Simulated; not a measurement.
# Energy profile

The step: C₃H₇F (CC(C)F) → C₃H₆ (C=CC) + HF; bonds formed: F1–H8; bonds broken: F1–C2, C5–H8 (atoms numbered as in the saddle structure below).

```
11
angstrom
F -1.7896 0.6077 0.0385
C -0.0770 -0.2179 -0.4298
H -0.5367 -0.7048 -1.2828
C 0.1303 -1.0427 0.7773
C 0.5106 1.0418 -0.6087
H 1.2089 1.3931 0.1433
H 0.6403 1.4172 -1.6167
H -0.7102 1.2905 -0.2404
H 0.3562 -0.4222 1.6445
H -0.7298 -1.6744 0.9888
H 0.9970 -1.6883 0.5859
```

Electronic energies by CCSD(T) at an estimated basis limit (MP2 extrapolated from triple and quadruple zeta, plus CCSD(T) − MP2 in triple zeta), on PBE0-D4/def2-TZVP structures; C$_{3}$H$_{7}$F, singlet; no counterpoise correction. Computed with an electronic-structure code (basis: def2-TZVPP and def2-QZVPP); correlated methods freeze the cores. Extrapolation: Hartree–Fock as exp(−7.88 √X), correlation as X^−2.97.

Q: Give the profile in kJ/mol, counted from the start structure. (An estimate is asked for; the value comes from the calculation.)

A: The calculation gives:
| point | kJ/mol |
| --- | --- |
| start structure | 0.0 |
| saddle | 254.2 |
| end structure | 50.7 |
| separated: HF (F1, H8; singlet) + C$_{3}$H$_{6}$ (linked as [CH2][CH][CH3]; C2, H3, C4, C5, H6, H7, H9, H10, H11; singlet) | 72.5 |

No T1 diagnostic of these runs exceeds 0.019.

For scale, one of the runs: CCSD(T)/def2-TZVPP, 222 basis functions, launched by `dft run in.yaml --threads 4 --pin off --events-out ev --progress --plain --max-ram 9574MiB`. The run took 23 s on 4 CPU threads of an Intel Xeon 6975P-C (shared host), with 4.2 GiB of host memory at its peak.
